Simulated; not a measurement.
Related cells compared by their volume per atom.

Cell A: CrPbO3 (cubic perovskite, Pm-3m), 5 atoms in the cell; this is a cell whose start was taken from, or built on, an entry of a structure database, and that this text hasn't matched to a measured one; metallic (partly filled levels) with r2SCAN; spin state with r2SCAN: net moment 2.0 μB a cell, k-point mesh 10×10×10 on the run's own vectors.
```xyz
5
Lattice="3.8485 0.0000 0.0000 0.0000 3.8485 0.0000 0.0000 0.0000 3.8485" Properties=species:S:1:pos:R:3 pbc="T T T"
Cr     0.0000     0.0000     0.0000
Pb     1.9242     1.9242     1.9242
O      0.0000     0.0000     1.9242
O      1.9242     0.0000     0.0000
O      0.0000     1.9242     0.0000
```

Cell B: CrPbO3 (P1), 40 atoms in the cell; this is a structure built by hand that this text hasn't matched to a measured one; metallic (partly filled levels) with r2SCAN; spin state with r2SCAN: moments up on 4 and down on 4 atoms, net moment 0.5 μB a cell, k-point mesh 4×4×4 on the run's own vectors.
```yaml
crystal:
  lattice:
    - [7.66420, 0.00816, 0.00472]
    - [0.00816, 7.70992, -0.00172]
    - [0.00472, -0.00172, 7.72024]
  atoms:
    - { symbol: Pb, position: [0.00175, 0.99873, 0.99691] }
    - { symbol: Cr, position: [0.25152, 0.24915, 0.24746] }
    - { symbol: O, position: [0.23518, 0.23218, 0.99257] }
    - { symbol: O, position: [0.25806, 0.00461, 0.26441] }
    - { symbol: O, position: [0.00196, 0.24252, 0.26305] }
    - { symbol: Pb, position: [0.00103, 0.99910, 0.49861] }
    - { symbol: Cr, position: [0.25105, 0.24899, 0.74758] }
    - { symbol: O, position: [0.26701, 0.26623, 0.50223] }
    - { symbol: O, position: [0.24077, 0.99460, 0.72983] }
    - { symbol: O, position: [0.00656, 0.25991, 0.73201] }
    - { symbol: Pb, position: [0.00288, 0.49747, 0.99619] }
    - { symbol: Cr, position: [0.25086, 0.74907, 0.24750] }
    - { symbol: O, position: [0.25702, 0.76652, 0.00224] }
    - { symbol: O, position: [0.24349, 0.49382, 0.23051] }
    - { symbol: O, position: [0.00050, 0.75649, 0.24151] }
    - { symbol: Pb, position: [0.00230, 0.49795, 0.49758] }
    - { symbol: Cr, position: [0.25102, 0.74886, 0.74746] }
    - { symbol: O, position: [0.24507, 0.73199, 0.49271] }
    - { symbol: O, position: [0.26137, 0.50396, 0.76497] }
    - { symbol: O, position: [0.00442, 0.73953, 0.75319] }
    - { symbol: Pb, position: [0.49998, 0.99958, 0.99704] }
    - { symbol: Cr, position: [0.75134, 0.24899, 0.24747] }
    - { symbol: O, position: [0.76715, 0.25619, 0.99267] }
    - { symbol: O, position: [0.74377, 0.00510, 0.24024] }
    - { symbol: O, position: [0.49964, 0.25606, 0.23175] }
    - { symbol: Pb, position: [0.49920, 0.00033, 0.49915] }
    - { symbol: Cr, position: [0.75114, 0.24899, 0.74744] }
    - { symbol: O, position: [0.73506, 0.24234, 0.50226] }
    - { symbol: O, position: [0.76189, 0.00257, 0.75412] }
    - { symbol: O, position: [0.49570, 0.23853, 0.76286] }
    - { symbol: Pb, position: [0.50155, 0.49903, 0.99604] }
    - { symbol: Cr, position: [0.75080, 0.74913, 0.24759] }
    - { symbol: O, position: [0.74475, 0.74210, 0.00116] }
    - { symbol: O, position: [0.75789, 0.49344, 0.25471] }
    - { symbol: O, position: [0.50157, 0.74198, 0.25343] }
    - { symbol: Pb, position: [0.50095, 0.49914, 0.49846] }
    - { symbol: Cr, position: [0.75119, 0.74907, 0.74744] }
    - { symbol: O, position: [0.75728, 0.75639, 0.49379] }
    - { symbol: O, position: [0.74025, 0.49585, 0.74084] }
    - { symbol: O, position: [0.49774, 0.75907, 0.74179] }
```
Directions of the spins with r2SCAN, in the order of the atoms (0 for none): 0 + 0 0 0 0 - 0 0 0 0 - 0 0 0 0 + 0 0 0 0 - 0 0 0 0 + 0 0 0 0 + 0 0 0 0 - 0 0 0.

Plane-wave PAW calculations with the program, its default PAW set. Each column's cells are at rest at that level. No structure search was made; lower ones may exist. No Hubbard U is applied. Larger cells are relaxed on a coarser mesh till forces fall under 0.03 eV/Å, which some starts already meet. The meshes named are those of the closing points.

Values (Å³):

| cell | r2SCAN |
|---|---|
| A | 11.40 |
| B | 11.40 |

With r2SCAN the two cells have the same volume per atom to the two decimals shown, though not exactly.
